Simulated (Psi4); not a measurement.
**B3LYP/cc-pVDZ run of CH7AlSi (SMILES [CH3][AlH][SiH3])**

What is the vertical singlet–triplet gap of CH7AlSi at B3LYP/cc-pVDZ? 

Program for the calculation: Psi4 1.11.

2 further runs of the same task are left out: 2 set aside as unsound or not needed. Runs told in other sessions of the task aren't counted.

### Step 1. The molecule

CH7AlSi has 10 atoms, charge 0, and is taken as a singlet. SMILES: `[CH3][AlH][SiH3]`. The coordinates come from a PBE0-D4/def2-TZVP relaxation.

Bond lengths: C1–Al2 1.953 Å, Al2–Si3 2.461 Å, C1–H4 1.096 Å, C1–H5 1.092 Å, C1–H6 1.096 Å, Al2–H7 1.593 Å, Si3–H8 1.494 Å, Si3–H9 1.494 Å, Si3–H10 1.490 Å. Some angles: C1–Al2–Si3 120.6°, C1–Al2–H7 118.9°, Si3–Al2–H7 120.4°, Al2–C1–H4 110.5°, Al2–C1–H5 113.7°, Al2–C1–H6 110.2°, Al2–Si3–H8 110.9°, Al2–Si3–H9 110.7°, Al2–Si3–H10 114.1°, H4–C1–H5 108.0°.

### Step 2. Energy and forces at B3LYP/cc-pVDZ

Contents of ch7alsi.in:

```
memory 2200 MB

molecule {
  0 1
  C     -1.428400     0.967200    -0.792400
  Al     0.409100     0.309500    -0.720900
  Si     1.161700    -1.107300     1.145400
  H     -1.909200     0.659300    -1.727500
  H     -2.050600     0.624100     0.036600
  H     -1.438000     2.063000    -0.790400
  H      1.416900     0.709200    -1.887700
  H      0.334900    -2.347600     1.241000
  H      1.000200    -0.395000     2.448500
  H      2.586600    -1.533600     1.050400
  units angstrom
  symmetry c1
  no_reorient
  no_com
}

set {
  reference            rks
  puream               true
  e_convergence        1e-09
  d_convergence        1e-08
  scf_type             pk
  dft_radial_points    99
  dft_spherical_points 590
}

result, w = gradient("b3lyp/cc-pVDZ", return_wfn=True)
```

Started as:

```bash
$ psi4 -i ch7alsi.in -o ch7alsi.out -n 1
```

ch7alsi.out:

```text
Psi4 1.11 release

gradient() will perform analytic gradient computation.

   => Loading Basis Set <=

    Name: CC-PVDZ
    Role: ORBITAL
    Keyword: BASIS

         ---------------------------------------------------------
                                   SCF
                              RKS Reference
                        1 Threads,   2098 MiB Core
         ---------------------------------------------------------

  ==> Geometry <==

    Molecular point group: c1
    Full point group: C1

    Geometry (in Angstrom), charge = 0, multiplicity = 1:

       Center              X                  Y                   Z               Mass
    ------------   -----------------  -----------------  -----------------  -----------------
         C           -1.428400000000     0.967200000000    -0.792400000000    12.000000000000
         AL           0.409100000000     0.309500000000    -0.720900000000    26.981538530000
         SI           1.161700000000    -1.107300000000     1.145400000000    27.976926534650
         H           -1.909200000000     0.659300000000    -1.727500000000     1.007825032230
         H           -2.050600000000     0.624100000000     0.036600000000     1.007825032230
         H           -1.438000000000     2.063000000000    -0.790400000000     1.007825032230
         H            1.416900000000     0.709200000000    -1.887700000000     1.007825032230
         H            0.334900000000    -2.347600000000     1.241000000000     1.007825032230
         H            1.000200000000    -0.395000000000     2.448500000000     1.007825032230
         H            2.586600000000    -1.533600000000     1.050400000000     1.007825032230

  Running in c1 symmetry.

  Rotational constants: A =      0.47798  B =      0.08788  C =      0.07725 [cm^-1]
  Rotational constants: A =  14329.48989  B =   2634.70435  C =   2315.80141 [MHz]
  Nuclear repulsion =  127.815678252016312

  Charge       = 0
  Multiplicity = 1
  Electrons    = 40
  Nalpha       = 20
  Nbeta        = 20

  ==> Algorithm <==

  SCF Algorithm Type is PK.
  DIIS enabled.
  MOM disabled.
  Fractional occupation disabled.
  Guess Type is SAD.
  Energy threshold   = 1.00e-09
  Density threshold  = 1.00e-08
  Integral threshold = 1.00e-12

  ==> Primary Basis <==

  Basis Set: CC-PVDZ
    Blend: CC-PVDZ
    Number of shells: 43
    Number of basis functions: 85
    Number of Cartesian functions: 88
    Spherical Harmonics?: true
    Max angular momentum: 2

  ==> DFT Potential <==

   => LibXC <=

    Version 7.1.2

   => Composite Functional: B3LYP <=

    B3LYP Hyb-GGA Exchange-Correlation Functional

    Deriv               =              1
    GGA                 =           TRUE
    Meta                =          FALSE

    Exchange Hybrid     =           TRUE
    MP2 Hybrid          =          FALSE

   => Exchange Functionals <=

    0.0800   Slater exchange
    0.7200         Becke 88

   => Exact (HF) Exchange <=

    0.2000               HF

   => Correlation Functionals <=

    0.1900   Vosko, Wilk & Nusair (VWN5_RPA)
    0.8100   Lee, Yang & Parr

   => LibXC Density Thresholds  <==

    XC_HYB_GGA_XC_B3LYP:  1.00E-15

   => Molecular Quadrature <=

    Radial Scheme          =       TREUTLER
    Pruning Scheme         =           NONE
    Nuclear Scheme         =       TREUTLER

    Blocking Scheme        =         OCTREE
    BS radius alpha        =              1
    Pruning alpha          =              1
    Radial Points          =             99
    Spherical Points       =            590
    Total Points           =         555281
    Total Blocks           =           3932
    Max Points             =            256
    Max Functions          =             85
    Weights Tolerance      =       1.00E-15

  ==> Integral Setup <==

  Using in-core PK algorithm.
   Calculation information:
      Number of atoms:                  10
      Number of AO shells:              43
      Number of primitives:            157
      Number of atomic orbitals:        88
      Number of basis functions:        85

      Integral cutoff                 1.00e-12
      Number of threads:                 1

  Performing in-core PK
  Using 13362680 doubles for integral storage.
  We computed 414885 shell quartets total.
  Whereas there are 447931 unique shell quartets.

  ==> DiskJK: Disk-Based J/K Matrices <==

    J tasked:                  Yes
    K tasked:                  Yes
    wK tasked:                  No
    Memory [MiB]:              443
    Schwarz Cutoff:          1E-12

  Cached 100.0% of DFT collocation blocks in 1.103 [GiB].

  Minimum eigenvalue in the overlap matrix is 9.6436648562E-03.
  Reciprocal condition number of the overlap matrix is 1.8676272814E-03.
    Using symmetric orthogonalization.

  ==> Pre-Iterations <==

  SCF Guess: Superposition of Atomic Densities via on-the-fly atomic UHF (no occupation information).

   -------------------------
    Irrep   Nso     Nmo
   -------------------------
     A         85      85
   -------------------------
    Total      85      85
   -------------------------

  ==> Iterations <==

                        Total Energy        Delta E     RMS |[F,P]|

   @RKS iter SAD:  -573.53713504407756   -5.73537e+02   0.00000e+00
   @RKS iter   1:  -573.95907048195329   -4.21935e-01   8.59934e-03 ADIIS/DIIS
   @RKS iter   2:  -573.78609688944732    1.72974e-01   9.93200e-03 ADIIS/DIIS
   @RKS iter   3:  -574.25565854463434   -4.69562e-01   9.51040e-04 ADIIS/DIIS
   @RKS iter   4:  -574.26061202976109   -4.95349e-03   2.99179e-04 ADIIS/DIIS
   @RKS iter   5:  -574.26113909161882   -5.27062e-04   3.58082e-05 DIIS
   @RKS iter   6:  -574.26114722668547   -8.13507e-06   7.17845e-06 DIIS
   @RKS iter   7:  -574.26114758124584   -3.54560e-07   1.82440e-06 DIIS
   @RKS iter   8:  -574.26114760251903   -2.12732e-08   2.91274e-07 DIIS
   @RKS iter   9:  -574.26114760305643   -5.37398e-10   3.33552e-08 DIIS
   @RKS iter  10:  -574.26114760306211   -5.68434e-12   8.49258e-09 DIIS
  Energy and wave function converged.

  ==> Post-Iterations <==

   Electrons on quadrature grid:
      Ntotal   =   39.9999994274 ; deviation = -5.726e-07

    Orbital Energies [Eh]
    ---------------------

    Doubly Occupied:

       1A    -66.117275     2A    -56.051785     3A    -10.162907
       4A     -5.267132     5A     -4.137555     6A     -3.625508
       7A     -3.625384     8A     -3.624603     9A     -2.695438
      10A     -2.687835    11A     -2.686928    12A     -0.682949
      13A     -0.528953    14A     -0.400385    15A     -0.396109
      16A     -0.390555    17A     -0.340495    18A     -0.340444
      19A     -0.290460    20A     -0.260229

    Virtual:

      21A     -0.068197    22A      0.014505    23A      0.021319
      24A      0.058769    25A      0.063037    26A      0.077504
      27A      0.120414    28A      0.121320    29A      0.125439
      30A      0.131759    31A      0.198056    32A      0.204506
      33A      0.233890    34A      0.238305    35A      0.257223
      36A      0.272060    37A      0.286343    38A      0.296118
      39A      0.313653    40A      0.371841    41A      0.414461
      42A      0.449564    43A      0.458669    44A      0.471916
      45A      0.472688    46A      0.486964    47A      0.518562
      48A      0.543741    49A      0.568025    50A      0.576609
      51A      0.651239    52A      0.653879    53A      0.668469
      54A      0.730786    55A      0.801263    56A      0.836506
      57A      0.885793    58A      0.895504    59A      1.072460
      60A      1.109071    61A      1.131585    62A      1.243208
      63A      1.366731    64A      1.384737    65A      1.424120
      66A      1.430843    67A      1.501325    68A      1.543255
      69A      1.550818    70A      1.621017    71A      1.646462
      72A      1.657278    73A      1.675451    74A      1.702874
      75A      1.749556    76A      1.825658    77A      1.877930
      78A      1.973435    79A      1.975285    80A      1.993654
      81A      2.108722    82A      2.123605    83A      2.423321
      84A      2.443475    85A      2.453962

    Final Occupation by Irrep:
              A
    DOCC [    20 ]
    NA   [    20 ]
    NB   [    20 ]

  @RKS Final Energy:  -574.26114760306211

   => Energetics <=

    Nuclear Repulsion Energy =            127.8156782520163119
    One-Electron Energy =               -1048.1084694457472324
    Two-Electron Energy =                 384.4407500685143191
    DFT Exchange-Correlation Energy =     -38.4091064778454836
    Empirical Dispersion Energy =           0.0000000000000000
    VV10 Nonlocal Energy =                  0.0000000000000000
    Total Energy =                       -574.2611476030621134

Computation Completed

Properties will be evaluated at   0.000000,   0.000000,   0.000000 [a0]

Properties computed using the SCF density matrix

 Multipole Moments:

 ------------------------------------------------------------------------------------
     Multipole            Electronic (a.u.)      Nuclear  (a.u.)        Total (a.u.)
 ------------------------------------------------------------------------------------

 L = 1.  Multiply by 2.5417464519 to convert [e a0] to [Debye]
 Dipole X            :        -24.8136588           24.4766776           -0.3369811
 Dipole Y            :         11.3625503          -11.1420142            0.2205361
 Dipole Z            :         -4.4863834            4.3093315           -0.1770520
 Magnitude           :                                                    0.4399317

 ------------------------------------------------------------------------------------

	total time  =         14 seconds =       0.23 minutes

         ------------------------------------------------------------
                                   SCF GRAD
         ------------------------------------------------------------

  ==> Geometry <==

    Molecular point group: c1
    Full point group: C1

    Geometry (in Angstrom), charge = 0, multiplicity = 1:

       Center              X                  Y                   Z               Mass
    ------------   -----------------  -----------------  -----------------  -----------------
         C           -1.428400000000     0.967200000000    -0.792400000000    12.000000000000
         AL           0.409100000000     0.309500000000    -0.720900000000    26.981538530000
         SI           1.161700000000    -1.107300000000     1.145400000000    27.976926534650
         H           -1.909200000000     0.659300000000    -1.727500000000     1.007825032230
         H           -2.050600000000     0.624100000000     0.036600000000     1.007825032230
         H           -1.438000000000     2.063000000000    -0.790400000000     1.007825032230
         H            1.416900000000     0.709200000000    -1.887700000000     1.007825032230
         H            0.334900000000    -2.347600000000     1.241000000000     1.007825032230
         H            1.000200000000    -0.395000000000     2.448500000000     1.007825032230
         H            2.586600000000    -1.533600000000     1.050400000000     1.007825032230

  Nuclear repulsion =  127.815678252016312

  ==> Basis Set <==

  Basis Set: CC-PVDZ
    Blend: CC-PVDZ
    Number of shells: 43
    Number of basis functions: 85
    Number of Cartesian functions: 88
    Spherical Harmonics?: true
    Max angular momentum: 2

  ==> DirectJKGrad: Integral-Direct SCF Gradients <==

    Gradient:                    1
    J tasked:                  Yes
    K tasked:                  Yes
    wK tasked:                  No
    Integrals threads:           1
    Schwarz Cutoff:          1E-12

  ==> DFT Potential <==

   => LibXC <=

    Version 7.1.2

   => Composite Functional: B3LYP <=

    B3LYP Hyb-GGA Exchange-Correlation Functional

    Deriv               =              1
    GGA                 =           TRUE
    Meta                =          FALSE

    Exchange Hybrid     =           TRUE
    MP2 Hybrid          =          FALSE

   => Exchange Functionals <=

    0.0800   Slater exchange
    0.7200         Becke 88

   => Exact (HF) Exchange <=

    0.2000               HF

   => Correlation Functionals <=

    0.1900   Vosko, Wilk & Nusair (VWN5_RPA)
    0.8100   Lee, Yang & Parr

   => LibXC Density Thresholds  <==

    XC_HYB_GGA_XC_B3LYP:  1.00E-15

   => Molecular Quadrature <=

    Radial Scheme          =       TREUTLER
    Pruning Scheme         =           NONE
    Nuclear Scheme         =       TREUTLER

    Blocking Scheme        =         OCTREE
    BS radius alpha        =              1
    Pruning alpha          =              1
    Radial Points          =             99
    Spherical Points       =            590
    Total Points           =         555281
    Total Blocks           =           3932
    Max Points             =            256
    Max Functions          =             85
    Weights Tolerance      =       1.00E-15

  -Total Gradient:
     Atom            X                  Y                   Z
    ------   -----------------  -----------------  -----------------
       1       -0.001555399816     0.000828619560    -0.000309356638
       2       -0.003669665057     0.001141092055     0.000161331926
       3        0.000014542529    -0.001001659512     0.001557436934
       4        0.003009543488     0.001724023361     0.005767754292
       5        0.004010604017     0.002002191494    -0.005049794725
       6        0.000192786865    -0.006768589367     0.000118106146
       7       -0.000892956385    -0.000387483514     0.001094441888
       8        0.001926218724     0.002936391205    -0.000307272505
       9        0.000364419700    -0.001573797050    -0.003131896273
      10       -0.003404833288     0.001097980361     0.000103687854

	total time  =         13 seconds =       0.22 minutes

    Psi4 run time: 0:00:27.34
```

It took 29 s on 1 thread of Intel Xeon 6975P-C (Granite Rapids), shared host; peak memory 1.6 GiB.

[end of part 1 of 2]
